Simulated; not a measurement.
Input file:

```yaml
crystal:
  periodic: [false, false, false]
  atoms:
    - {symbol: B, position_ang: [0.000000, -0.153277, 0.641644]}
    - {symbol: N, position_ang: [0.000000, 0.047857, -0.458115]}
    - {symbol: H, position_ang: [0.000000, 0.684345, 1.494363]}
    - {symbol: H, position_ang: [0.000000, 0.976176, -0.858327]}
    - {symbol: H, position_ang: [0.000000, -0.681533, -1.152073]}
basis:
  gaussian: {orbitals: cc-pVDZ}
magnetization: {spin_polarized: false, initial_magnetization: 1}
correlation: {method: fic_mrcisd_q, electrons: outside_noble_gas, active_space: {window: {electrons: 3, orbitals: 3}}}
```

```sh
$ dft run in.yaml --threads 1 --pin off --events-out ev --progress --plain --max-ram 2393MiB
```

Log:

```
395 factors; integrals over basis functions are off by at most 1.3e-3 eV
mean field evaluation 1: about -2195.1703 eV, gradient 3.0e1 eV
mean field evaluation 2: about -2195.1707 eV, gradient 3.0e1 eV
mean field evaluation 4: about -2197.5238 eV, gradient 2.4e0 eV
mean field evaluation 8: about -2197.5571 eV, gradient 1.7e-4 eV
mean field -2197.55714716 eV, -80.7587356005 hartree, gradient 1.9e-6 eV, S^2 0.750000; 0 other end points of the search recorded, 0 dependent functions left out
reference -2197.55714716 eV, -80.7587356005 hartree; 8, 7 occupied and 35, 36 virtual orbitals, 395 factors
state -2198.03121535 eV, -80.7761572850 hartree
contracted CI cycle   1: correlation 0.00000000 eV, 0.0000000000 hartree, residual 2.46e1 eV
contracted CI cycle   2: correlation -6.02802648 eV, -0.2215258873 hartree, residual 4.01e0 eV
contracted CI cycle   3: correlation -6.21214853 eV, -0.2282922479 hartree, residual 9.68e-1 eV
contracted CI cycle   4: correlation -6.22431047 eV, -0.2287391909 hartree, residual 2.32e-1 eV
contracted CI cycle   5: correlation -6.22506771 eV, -0.2287670187 hartree, residual 6.55e-2 eV
contracted CI cycle   6: correlation -6.22512390 eV, -0.2287690840 hartree, residual 2.21e-2 eV
contracted CI cycle   7: correlation -6.22513006 eV, -0.2287693102 hartree, residual 7.55e-3 eV
contracted CI cycle   8: correlation -6.22513082 eV, -0.2287693382 hartree, residual 2.30e-3 eV
contracted CI cycle   9: correlation -6.22513090 eV, -0.2287693409 hartree, residual 7.68e-4 eV
state -2198.03121535 eV, -80.7761572850 hartree; corrected -2204.74719910 eV, -81.0229651357 hartree
state -2197.94243730 eV, -80.7728947519 hartree
contracted CI cycle   1: correlation 0.00000000 eV, 0.0000000000 hartree, residual 2.48e1 eV
contracted CI cycle   2: correlation -6.10342254 eV, -0.2242966412 hartree, residual 4.03e0 eV
contracted CI cycle   3: correlation -6.30115436 eV, -0.2315631518 hartree, residual 1.03e0 eV
contracted CI cycle   4: correlation -6.31582978 eV, -0.2321024634 hartree, residual 2.88e-1 eV
contracted CI cycle   5: correlation -6.31711636 eV, -0.2321497442 hartree, residual 9.08e-2 eV
contracted CI cycle   6: correlation -6.31724103 eV, -0.2321543259 hartree, residual 2.92e-2 eV
contracted CI cycle   7: correlation -6.31725389 eV, -0.2321547985 hartree, residual 9.82e-3 eV
contracted CI cycle   8: correlation -6.31725535 eV, -0.2321548521 hartree, residual 3.50e-3 eV
contracted CI cycle   9: correlation -6.31725554 eV, -0.2321548591 hartree, residual 1.28e-3 eV
state -2197.94243730 eV, -80.7728947519 hartree; corrected -2204.76050809 eV, -81.0234542320 hartree
state -2197.94243730 eV, -80.7728947519 hartree; corrected -2204.76050809 eV, -81.0234542320 hartree
WARN: the results are in doubt because another end's mean lies 0.089 eV lower, and its corrected mean 0.013 eV higher
Total energy: -2204.76050809 eV, -81.0234542320 hartree
In doubt: another end's mean lies 0.089 eV lower, and its corrected mean 0.013 eV higher
```

Ran on 1 thread of Intel Xeon Platinum 8259CL, shared host: 2.1 s wall, 0.12 GiB peak host memory.
